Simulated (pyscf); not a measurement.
H₃C–SnH₃ + H atom (H•) -> SnH₄ + methyl (CH₃•), a substitution at Sn (doublet surface; C–Sn broken, H–Sn formed). Structures and frequencies: ωB97X-D3(BJ)/def2-SVP in PySCF. MP2 and CC: frozen core, UHF for open shells. ΔMP2 is the change of the MP2 total energy from the triple- to the quadruple-zeta basis. Energies in eV from the separated reactants.

Small-basis levels: PySCF, no dispersion term, spherical d functions. AM1 to PM7: differences of heats of formation from MOPAC, which are fitted to 298 K values and so differ in kind from electronic energies by zero-point and thermal terms. Open shells are spin-unrestricted. 

```csv
level,barrier,reaction energy
HF/6-31G*+LANL2DZ,1.17,-0.42
MP2/6-31G*+LANL2DZ,1.08,+0.16
B3LYP/6-31G*+LANL2DZ,0.18,-0.36
M06-2X/6-31G*+LANL2DZ,0.47,-0.05
B3LYP/def2-SVP,0.15,-0.47
AM1,0.03,-0.61
PM3,0.07,-0.55
PM6,(withheld),-0.62
PM7,(withheld),-0.37
CCSD(T)/def2-TZVPP + ΔMP2(QZVPP),(withheld),-0.29
```

Q: What belongs in the gaps?

A: 
- PM6, barrier: 0.60
- PM7, barrier: 0.49
- CCSD(T)/def2-TZVPP + ΔMP2(QZVPP), barrier: 0.34

Against the last row the barrier runs from -0.31 (AM1) to +0.83 eV (HF/6-31G*+LANL2DZ). CCSD(T)/def2-TZVPP + ΔMP2(QZVPP) has limits of its own. One saddle was located; it need not be the lowest between these sides. The angle at the attacked Sn is 180°. The CCSD(T) − MP2 part came from the unnamed code, without density fitting, on the same reference. The frozen core leaves the outer d or s,p core shells of the metals and heavy elements correlated in the MP2 and CC values, and def2-TZVPP describes them poorly, which can shift differences by a few kcal/mol. In the def2 sets elements past Kr carry core potentials, without spin-orbit coupling.
